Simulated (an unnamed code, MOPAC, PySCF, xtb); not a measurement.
Dimer: H2O (SMILES O) (first 3 atoms) with CH4O (SMILES CO); geometry from B3LYP-D3(BJ)/def2-TZVP, rigid monomers moved along the line of their centres of mass till O1···H9 is 2.68 Å.
(charge 0, multiplicity 1):
```xyz
9

O      0.1449    -0.0084    -0.1527
H     -0.3232    -0.7063    -0.6240
H     -0.1457     0.8188    -0.5522
C      0.6414    -0.2874     4.2063
O     -0.5248    -0.0992     3.4280
H      1.1434    -1.2368     3.9822
H      0.3377    -0.3030     5.2534
H      1.3669     0.5248     4.0733
H     -0.2715    -0.0847     2.4925
```

| level | interaction energy (meV) | minus MP2/CBS(aug-cc-pVDZ, aug-cc-pVTZ) + ΔCCSD(T)/aug-cc-pVDZ | cost |
|---|---|---|---|
| GFN-FF | -129.9 | -2.3 | - |
| PM6 | -81.5 | 46.1 | - |
| PM7 | -141.6 | -14.0 | - |
| HF/STO-3G (no counterpoise) | -81.8 | 45.8 | - |
| HF/3-21G (no counterpoise) | -228.9 | -101.3 | - |
| HF/aug-cc-pVDZ | -114.2 | 13.4 | - |
| r2SCAN-D3(BJ)/def2-TZVPPD | -130.2 | -2.6 | ×1 |
| r2SCAN-D4/def2-TZVPPD | -129.8 | -2.2 | ×1 |
| B3LYP-D3(BJ)/def2-TZVPPD | -129.0 | -1.4 | ×1 |
| PBE0-D4/def2-TZVPPD | -133.3 | -5.8 | ×1 |
| M06-2X/6-31G* (no counterpoise) | -183.3 | -55.8 | - |
| MP2/CBS(aug-cc-pVDZ, aug-cc-pVTZ) | -127.1 | 0.5 | - |
| CCSD(T)/aug-cc-pVDZ | -125.1 | 2.5 | ×6 |
| MP2/CBS(aug-cc-pVDZ, aug-cc-pVTZ) + ΔCCSD(T)/aug-cc-pVDZ | -127.6 | 0.0 | ×7 |

 The comparison column counts from a level with limits of its own.

The rows run from -228.9 (HF/3-21G (no counterpoise)) to -81.5 meV (PM6).

Monomers are frozen at their geometry in the pair; levels with a basis set take the counterpoise correction. Rows marked so take none.

Frozen-core correlation. CBS(a, b) extrapolates the correlation energy as X⁻³ and adds the Hartree–Fock energy of set b. Rows in 3-21G, 6-31G*, STO-3G carry no dispersion term and start afresh at each structure (6-31G* with six Cartesian d functions). The state reached by PM6, PM7 isn't checked; PM7 holds dispersion and hydrogen-bond terms.

Programs: unnamed code; MOPAC for PM6, PM7 (differences of heats of formation); PySCF for 3-21G rows, 6-31G* rows, STO-3G rows, the dispersion terms; xtb for the GFN methods.

Costs are rough ratios of core time to PBE/def2-TZVPPD (about 8 s over the structures, on one shared machine); a dash marks a level with no comparable run of its own.
